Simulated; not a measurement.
Molecular dynamics of BH$_{3}$N

Input file:

```yaml
crystal:
  periodic: [false, false, false]
  atoms:
    - { symbol: B, position_ang: [-0.248609, -0.598678, 0.149854] }
    - { symbol: "N", position_ang: [0.415531, 0.475185, -0.268469] }
    - { symbol: H, position_ang: [-0.424573, -1.359473, 1.051937] }
    - { symbol: H, position_ang: [-0.582919, 0.07915, -0.973778] }
    - { symbol: H, position_ang: [0.89037, 1.330016, -0.001044] }
magnetization:
  spin_polarized: true
  initial_magnetization: 1
basis:
  gaussian: { orbitals: def2-TZVP }
hamiltonian:
  xc: pbe0
  dispersion: d4
md:
  timestep: 0.5
  n_steps: 200
  ensemble: nve
  temperature: 100.0
  initial_velocities: maxwell_boltzmann
  seed: 12373
```

Launched with:

```bash
$ dft run input.yaml --threads 2 --pin off --max-ram 3072MiB --backend cpu --events-out ev --progress --plain --runs-dir out
```

It starts at the highest image of a converged band, a first-order saddle point between two minima.

Output, in part (step lines, the closing report, with atoms numbered from 0):

```
md step     0: t =     0.00 fs  T =   100.0 K  F+E_penalty+E_count = -2210.10603723 eV  E_kin = 0.038778 eV  conserved = -2210.06725923 eV  (28 SCF iters)
md step     1: t =     0.50 fs  T =    97.4 K  F+E_penalty+E_count = -2210.10500237 eV  E_kin = 0.037771 eV  conserved = -2210.06723136 eV  (35 SCF iters)
md step     2: t =     1.00 fs  T =    90.7 K  F+E_penalty+E_count = -2210.10232390 eV  E_kin = 0.035159 eV  conserved = -2210.06716458 eV  (36 SCF iters)
md step     3: t =     1.50 fs  T =    82.4 K  F+E_penalty+E_count = -2210.09904108 eV  E_kin = 0.031959 eV  conserved = -2210.06708250 eV  (36 SCF iters)
md step     4: t =     2.00 fs  T =    75.9 K  F+E_penalty+E_count = -2210.09644387 eV  E_kin = 0.029435 eV  conserved = -2210.06700881 eV  (36 SCF iters)
md step     5: t =     2.50 fs  T =    74.1 K  F+E_penalty+E_count = -2210.09569821 eV  E_kin = 0.028738 eV  conserved = -2210.06696025 eV  (35 SCF iters)
md step     6: t =     3.00 fs  T =    79.0 K  F+E_penalty+E_count = -2210.09757788 eV  E_kin = 0.030635 eV  conserved = -2210.06694268 eV  (35 SCF iters)
md step     7: t =     3.50 fs  T =    91.3 K  F+E_penalty+E_count = -2210.10237033 eV  E_kin = 0.035421 eV  conserved = -2210.06694958 eV  (35 SCF iters)
[... lines left out ...]
Total energy: -2211.03795378 eV, -81.2541461061 hartree
Atom 0 at    -0.194976    -0.648048     0.441559 Å, force     0.552580     1.992359    -2.863055 eV/Å
Atom 1 at     0.327799     0.494683    -0.435225 Å, force    -0.381908    -2.026049     5.211969 eV/Å
Atom 2 at    -0.882991    -1.680814     0.267399 Å, force     0.732019     1.059196    -0.277631 eV/Å
Atom 3 at     0.607136     0.919409    -1.288672 Å, force    -0.485254    -0.720846    -1.340257 eV/Å
Atom 4 at     0.802672     1.069610     0.287308 Å, force    -0.417437    -0.304660    -0.731026 eV/Å
Dipole moment:     0.179473     0.243867    -0.208818 e Å
```

The steps, from the saved trajectory:

| time (fs) | T (K) | potential energy less start (eV) | conserved less start (meV/atom) |
| --- | --- | --- | --- |
| 0 | 100 | 0.000 | 0.00 |
| 3 | 79 | 0.008 | 0.06 |
| 6 | 273 | -0.067 | 0.14 |
| 9 | 1387 | -0.499 | 0.10 |
| 12 | 3471 | -1.309 | -0.41 |
| 15 | 3490 | -1.316 | -0.27 |
| 18 | 3091 | -1.160 | -0.05 |
| 21 | 3188 | -1.199 | -0.26 |
| 24 | 3153 | -1.189 | -1.05 |
| 27 | 1703 | -0.620 | 0.24 |
| 30 | 1752 | -0.644 | -0.63 |
| 33 | 2369 | -0.885 | -0.94 |
| 36 | 2741 | -1.023 | 0.12 |
| 39 | 4017 | -1.524 | -1.08 |
| 42 | 3594 | -1.358 | -0.62 |
| 45 | 2442 | -0.907 | 0.14 |
| 48 | 2169 | -0.805 | -0.45 |
| 51 | 1735 | -0.631 | 0.58 |
| 54 | 2486 | -0.927 | -0.43 |
| 57 | 1666 | -0.608 | -0.05 |
| 60 | 942 | -0.326 | 0.22 |
| 63 | 2114 | -0.784 | -0.61 |
| 66 | 3082 | -1.157 | -0.15 |
| 69 | 3739 | -1.416 | -1.06 |
| 72 | 3136 | -1.182 | -0.89 |
| 75 | 2268 | -0.840 | 0.12 |
| 78 | 3238 | -1.220 | -0.60 |
| 81 | 2625 | -0.979 | -0.02 |
| 84 | 1167 | -0.414 | -0.03 |
| 87 | 1077 | -0.378 | 0.24 |
| 90 | 3128 | -1.176 | -0.40 |
| 93 | 3982 | -1.508 | -0.60 |
| 96 | 2893 | -1.083 | -0.04 |
| 99 | 2634 | -0.985 | -0.45 |

The run went to its last step. The conserved energy stayed within 1.2 meV per atom of its start (net change -0.37 meV per atom), so the integration is sound. The kinetic energy rose, since the run started high on the potential surface and went downhill. A run of 0.1 ps of so small a system gives no equilibrium averages.

Between its relaxed ends the band would form N2–H4 and break B1–H4. These pairs go: N2–H4 1.28 → 0.99 Å, B1–H4 1.35 → 2.47 Å. In the last frame they stand as after the step (other bonds may differ from the relaxed reactants and products). It ends as one piece, BH3N. Pairs count as bonded within 1.25 times the sum of covalent radii (0.12 Å more for H–H).

Last frame:

```xyz
5
Properties=species:S:1:pos:R:3
B -0.195 -0.648 0.442
N 0.328 0.495 -0.435
H -0.883 -1.681 0.267
H 0.607 0.919 -1.289
H 0.803 1.070 0.287
```

Run time: 2 min on 2 threads of AMD EPYC 7R13 Processor (Zen 3) (shared host), peak memory 0.15 GiB.
